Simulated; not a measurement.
Species: CH4, charge 1, doublet. CH4+ (parent SMILES C, doublet).
B3LYP-D3(BJ)/def2-TZVP geometry from the program, of D2d symmetry with four equal bonds (the ion's known ground structure is C2v, with two long and two short bonds):
```
C
H 1 1.1207
H 1 1.1207 2 140.95
H 1 1.1207 2 96.41 3 108.48
H 1 1.1207 2 96.41 4 143.04
```
Charge +1, spin multiplicity 2.

Total energies in cc-pVQZ, 7 correlated electrons, 1 frozen orbitals. Open shells are spin-unrestricted; no spin-orbit coupling. Correlated methods leave the cores frozen. No relativity. The spin of CH4+ (parent SMILES C, doublet) was assumed, and the state is the lowest solution found for it.

```csv
method,program,energy (Eh),minus CCSDT(Q) (mEh)
HF,unnamed code,-39.77674,200.78
MP2,unnamed code,-39.95150,26.01
CCSD,unnamed code,-39.97100,6.52
CCSD(T),unnamed code,-39.97682,0.69
CCSDT(Q),unnamed code,-39.97751,0.00
```

Rough core times of the program's runs on a shared machine: CCSD(T) 20 s, CCSDT(Q) 50 min.
